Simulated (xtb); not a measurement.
xtb input:

```bash
xtb mol.xyz --gfn 1 --sp --chrg 0 --uhf 1
```
mol.xyz:
```
7

Si     0.01241810     0.02066246     1.21192572
Si    -0.00991521     0.04867099    -1.12060913
H     -1.20864940    -0.56547163     1.82210639
H      1.21762135    -0.61946299     1.79894031
H     -0.03689409    -1.31618260    -1.70716646
H     -1.21053620     0.78404316    -1.58393597
H      1.20341781     0.74640588    -1.60837640
```

Problem. Predict the final energy.

Solution. -6.31165 Eh (GFN1-xTB).
